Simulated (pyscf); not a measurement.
# Routes from HO–SiH₃ (SMILES O[SiH3]) + F–C•(F)–F (SMILES F[C](F)F)

Candidate steps break at most two bonds and form at most two. Each was searched with GFN2-xTB (tblite) first. Structures and frequencies: ωB97X-D3(BJ)/def2-SVP in PySCF. Energies: ωB97M-D3(BJ)/def2-TZVP, eV, from the separated reactants, doublet surface; ΔG‡ with ideal gas, 1 atm, RRHO with modes under 100 cm⁻¹ raised to 100, one conformer, R ln 2 for chiral ones without a mode under 150 cm⁻¹.

```
products                               type   ΔE‡     ΔE  ΔG‡ 298 K  ΔG‡ 900 K  ν‡ (cm⁻¹)
---------------------  --------------------  ----  -----  ---------  ---------  ---------
F–C(F)(F)–O–SiH₃ + H•     substitution at O  1.99  +0.23       2.33       3.30      1725i
F–C•(F)–O–SiH₃ + HF    four-centre exchange  2.52  -0.13       2.95       3.83       531i
```

Row 2: On the product side the descent ends in a complex (not fully relaxed), 0.18 eV under the separated species and 2.91 eV under the saddle at ωB97X-D3(BJ)/def2-TZVP. 

Plain bond fissions and candidates not yet searched are not listed, and one of them may be faster. Each barrier is that of the saddle found; lower ones may exist.
